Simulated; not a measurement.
1T (CdI2-type) PdTe₂, treated with r²SCAN-D4 (PAW).

Numerical settings: plane-wave cutoff 560 eV, 18×18×12 k mesh (along the axes of the cell as run), Fermi–Dirac smearing 0.05 eV, scalar-relativistic PAW data made under PBE.

Energies at three volumes about the minimum:

| V (Å³/atom) | E − E_lowest (meV/atom) |
|---|---|
| 24.074 | 1.91 |
| 24.566 | 0.00 |
| 25.057 | 1.61 |

Task: Fit a parabola by hand: where is the minimum, and what is the bulk modulus?

Result: Slopes: (0.00 − 1.91)/(24.566 − 24.074) = -3.882 and (1.61 − 0.00)/(25.057 − 24.566) = 3.279 meV/Å³. Curvature E″ = 2 × (3.279 − (-3.882))/(25.057 − 24.074) = 14.570 meV/Å⁶. From the middle of the first interval, the slope vanishes at V0 = 24.3200 − (-3.882)/14.570 = 24.586 Å³/atom. B = V0 E″ = 24.586 × 14.570 meV/Å³ × 0.1602 GPa per meV/Å³ = 57.4 GPa. The full Birch–Murnaghan fit to all volumes gives V0 = 24.570 Å³/atom and B0 = 56.4 GPa.

Shape and atoms are relaxed at each volume.

Note: the bulk modulus comes from volumes at which shape and atoms were relaxed.
